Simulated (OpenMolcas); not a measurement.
# AlBNH5 (SMILES B[NH][AlH2]): levels of theory compared

Wanted: a comparison of 6 runs (HF/def2-SVP, B3LYP/6-31G*, PBE0/def2-SVP, MP2/ANO-S-VDZ, CCSD(T)/6-31+G*) of AlBNH5. 

Program for the calculation: OpenMolcas 26.06.

1 further run of the same task is left out (set aside as unsound or not needed).

### 1 Starting point

AlBNH5: 8 atoms, total charge 0, spin state singlet. As SMILES, `B[NH][AlH2]`. The shape comes from GFN2-xTB, which is rough for such elements, and wasn't checked as a minimum.

Bond lengths: B1–N2 1.411 Å, N2–Al3 1.809 Å, B1–H4 1.174 Å, B1–H5 1.173 Å, N2–H6 1.021 Å, Al3–H7 1.541 Å, Al3–H8 1.543 Å. Angles: B1–N2–Al3 135.4°, B1–N2–H6 112.9°, Al3–N2–H6 111.7°, N2–B1–H4 120.1°, N2–B1–H5 118.5°, N2–Al3–H7 125.0°, N2–Al3–H8 116.8°, H4–B1–H5 121.4°, H7–Al3–H8 118.2°.

### 2 Energy and forces at HF/def2-SVP (run 1)

File job.input:

```
>>> EXPORT MOLCAS_PRINT=2

&GATEWAY
 BasLib = $CurrDir
 Coord
 8
 angstrom
 B       -0.818780       1.046570      -0.702890
 N       -0.333660       0.187420       0.305480
 Al       0.979030      -1.052340       0.420150
 H       -1.727350       1.757990      -0.484580
 H       -0.294800       1.028500      -1.752190
 H       -0.857420       0.263900       1.179000
 H        2.241050      -1.088840      -0.463590
 H        0.811930      -2.143210       1.498630
 Basis = def2-SVP
 Group = NoSym

&SEWARD

&SCF
 Thresholds = 1e-10 1e-07 1e-07 1e-05
 PrOrbitals = 1 1

&ALASKA
```

The basis set def2-SVP is read from a file made from the Basis Set Exchange's data (not shown).

The run is started by

```console
export MOLCAS_MEM=1860
pymolcas job.input > job.log
```

Log:

```text
--- Start Module: gateway ---
[...]
--- Stop Module: gateway /rc=_RC_ALL_IS_WELL_ ---
[...]
      Basis functions           71
[...]
--- Start Module: scf ---
[...]
       Convergence after  11 Iterations
[...]
::    Total SCF energy                               -323.8730619999
[...]
      Total spin, S                                     0.0000000000
[...]
      Total electronic charge=   30.000000
      Total            charge=   -0.000000
[...]
      Dipole Moment (debye):
      Origin of the operator (angstrom)=    0.2263   -0.2530    0.1377
                   X= -4.7358E-02               Y= -3.2329E-01               Z=  1.1161E+00           Total=  1.1629E+00
      Quadrupole Moment (debye*angstrom):
[...]
 *              Molecular gradients               *
 **************************************************
  Irreducible representation: a
 ------------------------------------------------------------------------------------------
                              X                       Y                       Z
 ------------------------------------------------------------------------------------------
  B1               -1.02841481260696E-02    1.24783615932289E-02   -1.27772247379774E-02
  N2                6.94988308221944E-03   -1.53155970537111E-03   -1.70513989489776E-02
  AL3               5.94449697526045E-03   -4.59606382148614E-03    3.48338580227603E-03
  H4                1.18923919534777E-02   -9.47845244690981E-03   -1.43777640738990E-03
  H5               -6.16628593289448E-03   -1.38993665395154E-03    1.59914137368018E-02
  H6               -4.25990496921314E-03    1.55138735415400E-03    1.24952702167196E-02
  H7               -6.59319783146683E-03   -2.90078438315566E-03    8.85240515294416E-03
  H8                2.51676484868159E-03    5.86704806343841E-03   -9.55607481439680E-03
[...]
```

Wall time 4.5 s (1 thread of Arm Neoverse V1, shared host); peak memory 0.42 GiB.

### 3 Energy and forces at B3LYP/6-31G(d) (spherical functions) (run 2)

File geom.xyz:

```xyz
8

B     -0.818780     1.046570    -0.702890
N     -0.333660     0.187420     0.305480
Al     0.979030    -1.052340     0.420150
H     -1.727350     1.757990    -0.484580
H     -0.294800     1.028500    -1.752190
H     -0.857420     0.263900     1.179000
H      2.241050    -1.088840    -0.463590
H      0.811930    -2.143210     1.498630
```

File test.inp:

```
* AlBH5N Kohn-Sham DFT

&gateway
  baslib=$CurrDir
  coord=geom.xyz
  basis=6-31Gs
  group=NoSym

&seward
  gridinput
  Grid=UltraFine
  End of Grid

&scf
  ksdft=B3LYP
  thresholds=1e-10 1e-07 1e-07 1e-05
  prorbitals=0

&alaska
```

The basis set 6-31G* is read from a file made from the Basis Set Exchange's data (not shown).

The run is started by

```console
export MOLCAS_MEM=1860
pymolcas test.inp > test.log
```

Log:

```text
--- Start Module: gateway ---
[...]
--- Stop Module: gateway /rc=_RC_ALL_IS_WELL_ ---
[...]
      Basis functions           56
[...]
--- Start Module: scf ---
[...]
       Convergence after  13 Iterations
[...]
::    Total KS-DFT energy                            -325.0835703379
[...]
      Total spin, S                                     0.0000000000
[...]
      Total electronic charge=   30.000000
      Total            charge=   -0.000000
[...]
      Dipole Moment (debye):
      Origin of the operator (angstrom)=    0.2263   -0.2530    0.1377
                   X= -4.0225E-03               Y= -4.5280E-01               Z=  1.2569E+00           Total=  1.3360E+00
      Quadrupole Moment (debye*angstrom):
[...]
 *              Molecular gradients               *
 **************************************************
  Irreducible representation: a
 ------------------------------------------------------------------------------------------
                              X                       Y                       Z
 ------------------------------------------------------------------------------------------
  B1               -7.75785160748166E-03    7.24333130927146E-03   -6.05958270243523E-03
  N2                4.61993008568840E-03   -3.52748847088424E-03   -8.61250747930686E-03
  AL3               2.15095676421484E-03   -1.68113181695873E-03    3.59186496516850E-03
  H4                9.61552211074990E-03   -7.13248670625477E-03   -1.87939504912621E-03
  H5               -5.42375562936748E-03   -4.37336695958190E-04    1.21913106936398E-02
  H6                1.76078197467389E-03    1.29212729757927E-03    1.75643595694286E-03
  H7               -8.14898141031639E-03   -2.84300380954033E-03    1.01745622691509E-02
  H8                3.18339771184172E-03    7.08598889273349E-03   -1.11626886540397E-02
[...]
```

Wall time 21 s (1 thread of Arm Neoverse V1, shared host); peak memory 0.39 GiB.

Runs 3 to 4 aren't shown in full; the table further down has their settings and results.

### 4 Energy and gradient at MP2/ANO-S-VDZ (Cholesky decomposition) (run 5)

File mol.xyz:

```xyz
8

B     -0.818780     1.046570    -0.702890
N     -0.333660     0.187420     0.305480
Al     0.979030    -1.052340     0.420150
H     -1.727350     1.757990    -0.484580
H     -0.294800     1.028500    -1.752190
H     -0.857420     0.263900     1.179000
H      2.241050    -1.088840    -0.463590
H      0.811930    -2.143210     1.498630
```

File run.inp:

```
&gateway
 coord=mol.xyz
 basis=ANO-S-VDZ
 group=NoSym

&seward
 high

&scf
 prorbitals=1 2

&mbpt2
 frozen=7
 grdt

&alaska
```

The run is started by

```console
export MOLCAS_MEM=1860
pymolcas run.inp > run.log
```

Log:

```text
--- Start Module: gateway ---
[...]
--- Stop Module: gateway /rc=_RC_ALL_IS_WELL_ ---
[...]
      Basis functions           41
[...]
       Convergence after  10 Iterations
[...]
::    Total SCF energy                               -323.9480703081
[...]
      Total spin, S                                     0.0000000000
[...]
      Total electronic charge=   30.000000
      Total            charge=   -0.000000
[...]
WARNING!
Default frozen orbitals as non valence orbitals is overwritten by user input.
Default values:   4
[...]
       Reference weight ( Cref**2 )         =        0.92130
::    Total MBPT2 energy                             -324.1385711694
[...]
      Dipole Moment (debye):
      Origin of the operator (angstrom)=    0.2263   -0.2530    0.1377
                   X=  1.1184E-01               Y= -5.8108E-01               Z=  1.2767E+00           Total=  1.4072E+00
      Quadrupole Moment (debye*angstrom):
[...]
--- Start Module: alaska ---
[...]
--- Stop Module: alaska /rc=_RC_INVOKED_OTHER_MODULE_ ---
--- Start Module: numerical_gradient ---
[...]
WARNING!
Default frozen orbitals as non valence orbitals is overwritten by user input.
Default values:   4
[...]
WARNING!
Default frozen orbitals as non valence orbitals is overwritten by user input.
Default values:   4
[...]
WARNING!
Default frozen orbitals as non valence orbitals is overwritten by user input.
Default values:   4
[...]
WARNING!
Default frozen orbitals as non valence orbitals is overwritten by user input.
Default values:   4
[...]
WARNING!
Default frozen orbitals as non valence orbitals is overwritten by user input.
Default values:   4
[...]
--- Stop Module: numerical_gradient /rc=_RC_ALL_IS_WELL_ ---
[...]
```

Run time: 70 s. Hardware: 1 thread of Arm Neoverse V1, shared host.

### 5 The energy at CCSD(T)/6-31+G(d) (spherical functions) (run 6)

File calc.input:

```
>>> EXPORT MOLCAS_PRINT=2
&GATEWAY
BASLIB=$CurrDir
COORD
8
angstrom
B       -0.818780       1.046570      -0.702890
N       -0.333660       0.187420       0.305480
Al       0.979030      -1.052340       0.420150
H       -1.727350       1.757990      -0.484580
H       -0.294800       1.028500      -1.752190
H       -0.857420       0.263900       1.179000
H        2.241050      -1.088840      -0.463590
H        0.811930      -2.143210       1.498630
BASIS=6-31pGs
GROUP=NoSym
&SEWARD
&SCF
THRESHOLDS=1e-10 1e-07 1e-07 1e-05
PRORBITALS=1
&RASSCF
FILEORB=$Project.ScfOrb
SPIN=1
NACTEL=0 0 0
INACTIVE=15
RAS2=0
OUTORBITALS=Canonical
ORBLISTING=Nothing
&MOTRA
JOBIPH
FROZEN=7
&CCSDT
CCT
TRIPLES=2
ITERATIONS=80
ACCURACY=1e-08
EXTRAPOLATION=5 4
```

The basis set 6-31+G* is read from a file made from the Basis Set Exchange's data (not shown).

The run is started by

```console
export MOLCAS_MEM=1860
pymolcas calc.input > calc.log
```

Log:

```text
--- Start Module: gateway ---
[...]
--- Stop Module: gateway /rc=_RC_ALL_IS_WELL_ ---
[...]
      Basis functions           68
[...]
       Convergence after  12 Iterations
[...]
::    Total SCF energy                               -323.9941585313
[...]
      Total spin, S                                     0.0000000000
[...]
      Number of active orbitals                  0
[...]
      Spin quantum number                      0.0
[...]
      Active orbitals                            0
[...]
      Number of CSFs                             1
[...]
      Number of root(s) required                 1
[...]
      Convergence after  4 iterations
[...]
      Natural orbitals and occupation numbers for root  1
      ************************************************************************************************************************
      *                                                    Final results                                                     *
      ************************************************************************************************************************
[...]
::    RASSCF root number  1 Total energy:   -323.99415853
[...]
      Total electronic charge=   30.000000
      Total            charge=   -0.000000
[...]
      Dipole Moment (debye):
      Origin of the operator (angstrom)=    0.2263   -0.2530    0.1377
                   X=  3.5385E-03               Y= -3.5722E-01               Z=  1.0266E+00           Total=  1.0870E+00
      Quadrupole Moment (debye*angstrom):
[...]
--- Start Module: motra ---
[...]
--- Stop Module: motra /rc=_RC_ALL_IS_WELL_ ---
--- Start Module: ccsdt ---
[...]
      Convergence after                    16  Iterations
      Total energy (diff) :    -324.31800041      -0.00000000
[...]
 METHOD                       : CCSD+T(CCSD)+<T3(1)WT1> = CCSD(T)
[...]
       CCSD     =      -324.3180004126065
[...]
```

Wall time 13 s (1 thread of Arm Neoverse V1, shared host); peak memory 0.41 GiB.

### 6 All runs side by side

```
run                                   level  integration grid  SCF convergence threshold  energy (Eh)  dipole moment (D) of the reference  HOMO energy (eV)  LUMO energy (eV)  wall time
  1                             HF/def2-SVP                 –                      1e-10  -323.873062                                1.16            -11.55              1.59      4.5 s
  2      B3LYP/6-31G* (spherical functions)         UltraFine                      1e-10  -325.083570                                1.34             -8.12             -1.47       21 s
  3                           PBE0/def2-SVP         UltraFine                      1e-10  -324.711689                                1.36             -8.45             -1.34       25 s
  4                           MP2/ANO-S-VDZ                 –                          –  -324.138571                                1.25            -11.70              0.71      4.5 s
  5  MP2/ANO-S-VDZ (Cholesky decomposition)                 –                          –  -324.138571                                1.25            -11.70              0.71       70 s
  6   CCSD(T)/6-31+G* (spherical functions)                 –                      1e-10  -324.326669                                1.09            -11.54              0.99       13 s
```

### 7 Results

```
                                          quantity          value
                               run 6: total energy  -324.32667 Eh
         run 6: dipole moment (mean-field density)         1.09 D
        run 6: HOMO energy (Hartree–Fock orbitals)      -11.54 eV
        run 6: LUMO energy (Hartree–Fock orbitals)        0.99 eV
      run 6: HOMO–LUMO gap (Hartree–Fock orbitals)       12.53 eV
run 6: correlation energy (7 core orbitals frozen)     -332.5 mEh
                             run 6: (T) correction      -8.67 mEh
```

What this shows: Over runs 1, 2, 3 the dipole moment (its size) runs from 1.16 D (HF/def2-SVP) to 1.36 D (PBE0/def2-SVP). Over runs 1, 2, 3 the HOMO–LUMO gap runs from 6.65 eV (B3LYP/6-31G*) to 13.14 eV (HF/def2-SVP). The two ends differ in method and basis. Totals of different functionals can't be ranked against each other. All runs together took 2.3 min, the longest 70 s.
